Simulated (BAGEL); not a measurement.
**One shape, several levels: singlet [HO2]−**

We compute a comparison of 6 runs (HF/3-21G, HF/def2-TZVPPD, B3LYP/def2-TZVPPD, PBE0/def2-TZVPPD, CASPT2(14,9)/def2-TZVPPD, RI-MP2/def2-TZVPPD) of singlet [HO2]−. 

The calculation is run with BAGEL 1.2.2.

2 further runs of the same task are left out: 2 set aside as unsound or not needed. Runs told in other sessions of the task aren't counted.

## Step 1: The molecule

[HO2]− has 3 atoms, charge -1, and is taken as a singlet. As SMILES of the parent species, `[O]O`. The coordinates come from a PBE0-D4/def2-TZVP relaxation. That shape belongs to the parent species and isn't relaxed for this state.

Bond lengths: O1–O2 1.309 Å, O2–H3 0.975 Å. Angles: O1–O2–H3 105.8°.

## Step 2: A single-point energy at HF/3-21G (density fitting with cc-pvqz-jkfit) (run 1)

input.json

```json
{ "bagel": [

{
  "title": "molecule",
  "basis": "3-21g",
  "df_basis": "cc-pvqz-jkfit",
  "angstrom": "true",
  "geometry": [
    { "atom": "O", "xyz": [      -0.355150,       0.941950,      -0.088650 ] },
    { "atom": "O", "xyz": [      -0.244540,      -0.359400,      -0.172440 ] },
    { "atom": "H", "xyz": [       0.599690,      -0.582550,       0.261090 ] }
  ]
},

{
  "title": "hf",
  "charge": -1
},

{
  "title": "print",
  "file": "orbitals.molden",
  "orbitals": "true"
}

]}
```

The run is started by

```bash
$ BAGEL_NUM_THREADS=1 BAGEL input.json > input.out
```

Output:

```text
* using 1 threads per process

  ===============================================================
  ===============================================================

  *** Geometry ***

  { "atom" : "O", "xyz" : [     -0.671136,      1.780028,     -0.167524 ] },
  { "atom" : "O", "xyz" : [     -0.462114,     -0.679168,     -0.325864 ] },
  { "atom" : "H", "xyz" : [      1.133250,     -1.100860,      0.493389 ] },

  Number of auxiliary basis functions:      263

  Since a DF basis is specified, we compute 2- and 3-index integrals:
    o Being stored without compression. Storage requirement is 0.001 GB

  Number of basis functions:       20
  Number of electrons      :       17

    * METHOD: MOLECULE                             0.04

  *** RHF ***

  === Nuclear Repulsion ===
    32.5305569058

      * DIIS with orbital gradients will be used.

  === RHF iteration (3-21g) ===
      0       -149.14082285          0.05280749           0.00
      1       -149.23797362          0.01850578           0.00
      2       -149.25222067          0.00378779           0.00
      3       -149.25314042          0.00098315           0.00
      4       -149.25319330          0.00038081           0.00
      5       -149.25319893          0.00003885           0.00
      6       -149.25319910          0.00001361           0.00
      7       -149.25319913          0.00000397           0.00
      8       -149.25319913          0.00000125           0.00
      9       -149.25319913          0.00000047           0.00
     10       -149.25319913          0.00000018           0.00
     11       -149.25319913          0.00000007           0.00
     12       -149.25319913          0.00000002           0.00
     13       -149.25319913          0.00000001           0.00
    * SCF iteration converged.

    * Permanent dipole moment:
           (   -0.627146,     0.735551,    -0.259082) a.u.

    * METHOD: HF                                   0.05

    * METHOD: PRINT                                0.00

  ===============================================================
```

It took 0.22 s on 1 thread of Arm Neoverse V1, shared host.

## Step 3: The energy at HF/def2-TZVPPD (density fitting with cc-pvqz-jkfit) (run 2)

calc.json

```json
{ "bagel" : [

{
  "title" : "molecule",
  "basis" : "def2-tzvppd.json",
  "df_basis" : "cc-pvqz-jkfit",
  "angstrom" : true,
  "geometry" : [
    { "atom" : "O", "xyz" : [      -0.355150,       0.941950,      -0.088650 ] },
    { "atom" : "O", "xyz" : [      -0.244540,      -0.359400,      -0.172440 ] },
    { "atom" : "H", "xyz" : [       0.599690,      -0.582550,       0.261090 ] }
  ]
},

{
  "title" : "hf",
  "charge" : -1
},

{
  "title" : "print",
  "file" : "orbitals.molden",
  "orbitals" : true
}

]}
```

The basis set def2-TZVPPD is read from a file made from the Basis Set Exchange's data (not shown).

The run is started by

```bash
$ BAGEL_NUM_THREADS=1 BAGEL calc.json > calc.out
```

Output:

```text
* using 1 threads per process

  ===============================================================
  ===============================================================

  *** Geometry ***

  { "atom" : "O", "xyz" : [     -0.671136,      1.780028,     -0.167524 ] },
  { "atom" : "O", "xyz" : [     -0.462114,     -0.679168,     -0.325864 ] },
  { "atom" : "H", "xyz" : [      1.133250,     -1.100860,      0.493389 ] },

  Number of auxiliary basis functions:      263

  Since a DF basis is specified, we compute 2- and 3-index integrals:
    o Being stored without compression. Storage requirement is 0.020 GB

  Number of basis functions:       97
  Number of electrons      :       17

    * METHOD: MOLECULE                             0.08

  *** RHF ***

  === Nuclear Repulsion ===
    32.5305569058

      * DIIS with orbital gradients will be used.

  === RHF iteration (def2-tzvppd.json) ===
      0       -149.80367136          0.03800251           0.02
      1       -149.89451180          0.03630224           0.02
      2       -150.20818129          0.00276124           0.02
      3       -150.21059414          0.00148498           0.02
      4       -150.21121978          0.00037490           0.02
      5       -150.21130750          0.00011858           0.02
      6       -150.21131963          0.00004408           0.02
      7       -150.21132139          0.00001667           0.02
      8       -150.21132148          0.00000607           0.02
      9       -150.21132151          0.00000182           0.02
     10       -150.21132151          0.00000081           0.02
     11       -150.21132152          0.00000040           0.02
     12       -150.21132152          0.00000011           0.02
     13       -150.21132152          0.00000004           0.02
     14       -150.21132152          0.00000002           0.02
     15       -150.21132152          0.00000001           0.02
    * SCF iteration converged.

    * Permanent dipole moment:
           (   -0.632149,     0.929546,    -0.240358) a.u.

    * METHOD: HF                                   0.31

    * METHOD: PRINT                                0.02

  ===============================================================
```

Wall time 0.54 s (1 thread of Arm Neoverse V1, shared host).

Runs 3 to 5 aren't shown in full; the table further down has their settings and results.

## Step 4: The energy at RI-MP2/def2-TZVPPD (density fitting with cc-pvqz-jkfit) (run 6)

calc.json, as its differences from that of step 3:

```diff
@@ -14,12 +14,5 @@
 
-{
-  "title" : "hf",
-  "charge" : -1
-},
+{ "title" : "hf", "charge" : -1 },
 
-{
-  "title" : "print",
-  "file" : "orbitals.molden",
-  "orbitals" : true
-}
+{ "title" : "mp2", "charge" : -1, "ncore" : 2 }
```

The basis set def2-TZVPPD is read from a file made from the Basis Set Exchange's data (not shown).

The run is started by

```bash
$ BAGEL_NUM_THREADS=1 BAGEL calc.json > calc.out
```

Output:

```text
* using 1 threads per process

  ===============================================================
  ===============================================================

  *** Geometry ***

  { "atom" : "O", "xyz" : [     -0.671136,      1.780028,     -0.167524 ] },
  { "atom" : "O", "xyz" : [     -0.462114,     -0.679168,     -0.325864 ] },
  { "atom" : "H", "xyz" : [      1.133250,     -1.100860,      0.493389 ] },

  Number of auxiliary basis functions:      263

  Since a DF basis is specified, we compute 2- and 3-index integrals:
    o Being stored without compression. Storage requirement is 0.020 GB

  Number of basis functions:       97
  Number of electrons      :       17

    * METHOD: MOLECULE                             0.08

  *** RHF ***

  === Nuclear Repulsion ===
    32.5305569058

      * DIIS with orbital gradients will be used.

  === RHF iteration (def2-tzvppd.json) ===
      0       -149.80367136          0.03800251           0.02
      1       -149.89451180          0.03630224           0.02
      2       -150.20818129          0.00276124           0.02
      3       -150.21059414          0.00148498           0.02
      4       -150.21121978          0.00037490           0.02
      5       -150.21130750          0.00011858           0.02
      6       -150.21131963          0.00004408           0.02
      7       -150.21132139          0.00001667           0.02
      8       -150.21132148          0.00000607           0.02
      9       -150.21132151          0.00000182           0.02
     10       -150.21132151          0.00000081           0.02
     11       -150.21132152          0.00000040           0.02
     12       -150.21132152          0.00000011           0.02
     13       -150.21132152          0.00000004           0.02
     14       -150.21132152          0.00000002           0.02
     15       -150.21132152          0.00000001           0.02
    * SCF iteration converged.

    * Permanent dipole moment:
           (   -0.632149,     0.929546,    -0.240358) a.u.

    * METHOD: HF                                   0.33

  *** RHF ***

  === Nuclear Repulsion ===
    32.5305569058

      * DIIS with orbital gradients will be used.

  === RHF iteration (def2-tzvppd.json) ===
      0       -150.21132152          0.00000000           0.02
    * SCF iteration converged.

    * Permanent dipole moment:
           (   -0.632149,     0.929546,    -0.240358) a.u.

  === DF-MP2 calculation ===

    * freezing 2 orbitals
    * 3-index integral transformation done
    * assembly done

      MP2 correlation energy:   -0.5021670528      0.02

      MP2 total energy:       -150.7134885679

    * METHOD: MP2                                  0.05

  ===============================================================
```

Run time: 0.58 s. Hardware: 1 thread of Arm Neoverse V1, shared host.

## Step 5: Overview of the runs

| run | level | iteration cap | active rule | energy (Eh) | HOMO energy (eV) | LUMO energy (eV) | HOMO–LUMO gap (eV) | wall time |
| --- | --- | --- | --- | --- | --- | --- | --- | --- |
| 1 | HF/3-21G (density fitting with cc-pvqz-jkfit) | – | – | -149.253199 | 0.61 | 15.00 | 14.39 | 0.22 s |
| 2 | HF/def2-TZVPPD (density fitting with cc-pvqz-jkfit) | – | – | -150.211322 | -1.79 | 6.22 | 8.01 | 0.54 s |
| 3 | B3LYP/def2-TZVPPD (density fitting with cc-pvqz-jkfit) | – | – | -150.996116 | 2.27 | 4.55 | 2.27 | 2.3 s |
| 4 | PBE0/def2-TZVPPD (density fitting with cc-pvqz-jkfit) | – | – | -150.830468 | 2.16 | 4.82 | 2.66 | 2 s |
| 5 | CASPT2(14,9)/def2-TZVPPD (density fitting with cc-pvqz-jkfit) | 200 | valence | -150.710013 | – | – | – | 15 s |
| 6 | RI-MP2/def2-TZVPPD (density fitting with cc-pvqz-jkfit) | – | – | -150.713489 | – | – | – | 0.58 s |

## Step 6: Results

```
                                          quantity          value
                               run 6: total energy  -150.71349 Eh
run 6: correlation energy (2 core orbitals frozen)     -502.2 mEh
```

**Reading.** Below the HF energy at the same shape and in the same basis (def2-TZVPPD): CASPT2(14,9) -498.7 mEh; RI-MP2 -502.2 mEh. Over runs 1, 2, 3, 4 the HOMO–LUMO gap runs from 2.27 eV (B3LYP/def2-TZVPPD) to 14.39 eV (HF/3-21G). The two ends differ in method and basis. The empty levels of an anion lie above zero and hang on the basis. Totals of different functionals can't be ranked against each other. In runs 1, 3, 4 the HOMO lies above zero, from self-interaction, a short basis or an electron that isn't bound. All runs together took 21 s, the longest 15 s.
